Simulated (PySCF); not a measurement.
Stepwise substitution at one centre (B Cl-CH3). Isolated molecules, 0 K electronic values unless said otherwise. Strings in code marks are SMILES.

All values below come from PySCF with PBE-D3(BJ)/def2-TZVP // PBE0-D4/def2-TZVP. Excitations are Tamm–Dancoff values on a coarser integration grid. The basis has no diffuse functions, so Rydberg states are missing or too high.

```json
[
 {"species": "0 of 3 Cl replaced by CH3 (`ClB(Cl)Cl`)", "S1–T1 gap (TDA) (eV)": "0.19", "HOMO–LUMO gap (eV)": "5.04"},
 {"species": "1 of 3 Cl replaced by CH3 (`ClB(Cl)C`)", "S1–T1 gap (TDA) (eV)": "0.19", "HOMO–LUMO gap (eV)": "5.33"},
 {"species": "2 of 3 Cl replaced by CH3 (`CB(Cl)C`)", "S1–T1 gap (TDA) (eV)": "0.32", "HOMO–LUMO gap (eV)": "5.22"},
 {"species": "3 of 3 Cl replaced by CH3 (`CB(C)C`)", "S1–T1 gap (TDA) (eV)": "0.55", "HOMO–LUMO gap (eV)": "5.95"}
]
```
